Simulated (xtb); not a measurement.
# GFN1-xTB run of C4H10O (2-methoxypropane)

What is the energy change on altering one bond length of C4H10O (2-methoxypropane) at GFN1-xTB? 

Program for the calculation: xtb 6.7.1 later snapshot.

6 further runs of the same task are left out: 6 set aside as unsound or not needed.

### 1 Starting point

C4H10O: 15 atoms, total charge 0, spin state singlet. SMILES: `COC(C)C`. The shape is that of a GFN2-xTB optimisation. This is one conformer, not always the lowest.

Bond lengths: C1–O2 1.401 Å, O2–C3 1.419 Å, C3–C4 1.531 Å, C3–C5 1.526 Å, C1–H6 1.096 Å, C1–H7 1.098 Å, C1–H8 1.089 Å, C3–H9 1.104 Å, C4–H10 1.086 Å, C4–H11 1.087 Å, C4–H12 1.087 Å, C5–H13 1.086 Å, C5–H14 1.087 Å, C5–H15 1.087 Å. Some angles: C1–O2–C3 115.1°, O2–C3–C4 112.3°, O2–C3–C5 106.5°, C4–C3–C5 110.8°, O2–C1–H6 112.3°, O2–C1–H7 111.3°, O2–C1–H8 106.3°, O2–C3–H9 108.8°, C4–C3–H9 108.9°, C5–C3–H9 109.3°.

### 2 Energy and forces at GFN1-xTB

geom.xyz reads:

```xyz
15

C     -1.590020    -0.289540     1.269180
O     -1.084790    -0.318750    -0.037670
C      0.161810     0.334190    -0.216720
C      1.328900    -0.473590     0.356940
C      0.332020     0.541320    -1.718520
H     -0.991440    -0.893920     1.961030
H     -1.641110     0.738080     1.653520
H     -2.595980    -0.704130     1.217070
H      0.124400     1.316830     0.286160
H      2.267140     0.024700     0.129280
H      1.337810    -1.467350    -0.084560
H      1.246080    -0.571860     1.436790
H      1.248840     1.087230    -1.922920
H      0.368820    -0.423290    -2.217220
H     -0.512500     1.100090    -2.112360
```

Run with:

```sh
$ xtb --json -c 0 --grad --gfn 1 -- geom.xyz > geom.out
```

The log of the run:

```text
* xtb version 6.7.1
   ID    Z sym.   atoms
    1    6 C      1, 3-5
    2    8 O      2
    3    1 H      6-15

           -------------------------------------------------
          |                Calculation Setup                |
           -------------------------------------------------

          program call               : xtb --json -c 0 --grad --gfn 1 -- geom.xyz
          coordinate file            : geom.xyz
          omp threads                :                     1

           -------------------------------------------------
          |                 G F N 1 - x T B                 |
           -------------------------------------------------

      * Hamiltonian:
        H0-scaling (s, p, d)           1.850000    2.250000    2.000000
        zeta-weighting                 0.000000
      * Dispersion:
        s8                             2.400000
        a1                             0.630000
        a2                             5.000000
        s9                             0.000000
      * Repulsion:
        kExp                           1.500000
        rExp                           1.000000
      * Coulomb:
        alpha                          2.000000
        third order                    atomic
        anisotropic                    false
      * Halogen bond correction:
        rad-scale                      1.300000
        damping                        0.440000

          ...................................................
          :                      SETUP                      :
          :.................................................:
          :  # basis functions                  40          :
          :  # atomic orbitals                  40          :
          :  # shells                           30          :
          :  # electrons                        32          :
          :  # halogen bonds                     0          :
          :  max. iterations                   250          :
          :  Hamiltonian                  GFN1-xTB          :
          :  restarted?                      false          :
          :  GBSA solvation                  false          :
          :  PC potential                    false          :
          :  electronic temp.          300.0000000     K    :
          :  accuracy                    1.0000000          :
          :  -> integral cutoff          0.2500000E+02      :
          :  -> integral neglect         0.1000000E-07      :
          :  -> SCF convergence          0.1000000E-05 Eh   :
          :  -> wf. convergence          0.2000000E-04 e    :
          :  Broyden damping             0.4000000          :
          :  net charge                          0          :
          :  unpaired electrons                  0          :
          ...................................................

 iter      E             dE          RMSdq      gap      omega  full diag
   1    -18.7079991 -0.187080E+02  0.742E+00    7.96       0.0  T
   2    -18.7595006 -0.515015E-01  0.446E+00    8.10       1.0  T
   3    -18.7603293 -0.828686E-03  0.847E-01    8.13       1.0  T
   4    -18.7613499 -0.102064E-02  0.787E-02    8.16       1.0  T
   5    -18.7613753 -0.253472E-04  0.179E-02    8.14       1.4  T
   6    -18.7613765 -0.120525E-05  0.127E-03    8.14      20.3  T
   7    -18.7613765 -0.930736E-08  0.160E-04    8.14     161.5  T
   8    -18.7613765 -0.427629E-09  0.715E-05    8.14     361.1  T

   *** convergence criteria satisfied after 8 iterations ***

         #    Occupation            Energy/Eh            Energy/eV
      -------------------------------------------------------------
         1        2.0000           -0.7798196             -21.2200
       ...           ...                  ...                  ...
        10        2.0000           -0.5183308             -14.1045
        11        2.0000           -0.5128584             -13.9556
        12        2.0000           -0.5085035             -13.8371
        13        2.0000           -0.4900657             -13.3354
        14        2.0000           -0.4865244             -13.2390
        15        2.0000           -0.4675851             -12.7236
        16        2.0000           -0.4359984             -11.8641 (HOMO)
        17                         -0.1369366              -3.7262 (LUMO)
        18                         -0.1260967              -3.4313
        19                         -0.1148235              -3.1245
        20                         -0.1016642              -2.7664
        21                         -0.0789324              -2.1479
       ...                                ...                  ...
        40                          0.4771406              12.9837
      -------------------------------------------------------------
                  HL-Gap            0.2990618 Eh            8.1379 eV
             Fermi-level           -0.2864675 Eh           -7.7952 eV

 SCC (total)                   0 d,  0 h,  0 min,  0.007 sec
 SCC setup                      ...        0 min,  0.000 sec (  0.912%)
 Dispersion                     ...        0 min,  0.000 sec (  0.406%)
 classical contributions        ...        0 min,  0.000 sec (  0.115%)
 integral evaluation            ...        0 min,  0.002 sec ( 22.617%)
 iterations                     ...        0 min,  0.002 sec ( 27.131%)
 molecular gradient             ...        0 min,  0.003 sec ( 47.196%)
 printout                       ...        0 min,  0.000 sec (  1.492%)

         :::::::::::::::::::::::::::::::::::::::::::::::::::::
         ::                     SUMMARY                     ::
         :::::::::::::::::::::::::::::::::::::::::::::::::::::
         :: total energy             -18.559880254646 Eh    ::
         :: gradient norm              0.010174665688 Eh/a0 ::
         :: HOMO-LUMO gap              8.137885918637 eV    ::
         ::.................................................::
         :: SCC energy               -18.761376503731 Eh    ::
         :: -> electrostatic           0.040129238391 Eh    ::
         :: repulsion energy           0.206049768546 Eh    ::
         :: dispersion energy         -0.004553519462 Eh    ::
         :: halogen bond corr.         0.000000000000 Eh    ::
         :: add. restraining           0.000000000000 Eh    ::
         :: total charge              -0.000000000000 e     ::
         :::::::::::::::::::::::::::::::::::::::::::::::::::::

           -------------------------------------------------
          |                Property Printout                |
           -------------------------------------------------

    * Orbital Energies and Occupations

         #    Occupation            Energy/Eh            Energy/eV
      -------------------------------------------------------------
         1        2.0000           -0.7798196             -21.2200
       ...           ...                  ...                  ...
         4        2.0000           -0.6318270             -17.1929
         5        2.0000           -0.6201806             -16.8760
         6        2.0000           -0.5908279             -16.0772
         7        2.0000           -0.5735579             -15.6073
         8        2.0000           -0.5646781             -15.3657
         9        2.0000           -0.5392199             -14.6729
        10        2.0000           -0.5183308             -14.1045
        11        2.0000           -0.5128584             -13.9556
        12        2.0000           -0.5085035             -13.8371
        13        2.0000           -0.4900657             -13.3354
        14        2.0000           -0.4865244             -13.2390
        15        2.0000           -0.4675851             -12.7236
        16        2.0000           -0.4359984             -11.8641 (HOMO)
        17                         -0.1369366              -3.7262 (LUMO)
        18                         -0.1260967              -3.4313
        19                         -0.1148235              -3.1245
        20                         -0.1016642              -2.7664
        21                         -0.0789324              -2.1479
        22                         -0.0707318              -1.9247
        23                         -0.0565199              -1.5380
        24                         -0.0483038              -1.3144
        25                         -0.0411144              -1.1188
        26                         -0.0385833              -1.0499
        27                          0.0691765               1.8824
       ...                                ...                  ...
        40                          0.4771406              12.9837
      -------------------------------------------------------------
                  HL-Gap            0.2990618 Eh            8.1379 eV
             Fermi-level           -0.2864675 Eh           -7.7952 eV

  Mulliken/CM5 charges         n(s)   n(p)   n(d)
     1      0.17527  0.05415   0.966  2.858  0.000
     2     -0.46689 -0.57106   1.684  4.783  0.000
     3      0.23075  0.18398   1.014  2.756  0.000
     4     -0.11366 -0.26217   1.015  3.099  0.000
     5     -0.09644 -0.24408   1.010  3.086  0.000
     6      0.01083  0.06968   0.989  0.000  0.000
     7      0.01024  0.06899   0.990  0.000  0.000
     8      0.03212  0.09294   0.968  0.000  0.000
     9      0.00657  0.07175   0.993  0.000  0.000
    10      0.02930  0.08221   0.971  0.000  0.000
    11      0.04127  0.09601   0.959  0.000  0.000
    12      0.03316  0.08714   0.967  0.000  0.000
    13      0.02484  0.07770   0.975  0.000  0.000
    14      0.04092  0.09615   0.959  0.000  0.000
    15      0.04172  0.09660   0.958  0.000  0.000

Wiberg/Mayer (AO) data.
largest (>0.10) Wiberg bond orders for each atom

 ---------------------------------------------------------------------------
     #   Z sym  total        # sym  WBO       # sym  WBO       # sym  WBO
 ---------------------------------------------------------------------------
     1   6      3.924 --     8      0.982     6      0.980     7      0.979
                             2      0.957
     2   8      2.016 --     1      0.957     3      0.935
     3   6      3.920 --     5      1.003     4      0.997     9      0.967
                             2      0.935
     4   6      3.996 --     3      0.997    10      0.987    11      0.986
                            12      0.984
     5   6      3.996 --     3      1.003    13      0.988    14      0.986
                            15      0.985
     6   1      1.014 --     1      0.980
     7   1      1.010 --     1      0.979
     8   1      1.018 --     1      0.982
     9   1      1.009 --     3      0.967
    10   1      1.005 --     4      0.987
    11   1      1.005 --     4      0.986
    12   1      1.005 --     4      0.984
    13   1      1.005 --     5      0.988
    14   1      1.005 --     5      0.986
    15   1      1.007 --     5      0.985
 ---------------------------------------------------------------------------

Topologies differ in total number of bonds
Writing topology from bond orders to xtbtopo.mol

 dipole moment from electron density (au)
     X       Y       Z
   0.3827   0.3429   0.5697  total (Debye):    1.950

           -------------------------------------------------
          | TOTAL ENERGY              -18.559880254646 Eh   |
          | GRADIENT NORM               0.010174665688 Eh/α |
          | HOMO-LUMO GAP               8.137885918637 eV   |
           -------------------------------------------------

------------------------------------------------------------------------
------------------------------------------------------------------------
 total:
 * wall-time:     0 d,  0 h,  0 min,  0.012 sec
 *  cpu-time:     0 d,  0 h,  0 min,  0.012 sec
 * ratio c/w:     1.000 speedup
 SCF:
 * wall-time:     0 d,  0 h,  0 min,  0.007 sec
 *  cpu-time:     0 d,  0 h,  0 min,  0.007 sec
 * ratio c/w:     1.000 speedup
```

Standard error:

```text
normal termination of xtb
```

Run time: 0.021 s. Hardware: 1 thread of Arm Neoverse V2, shared host.

(Continued in part 2 of 2.)
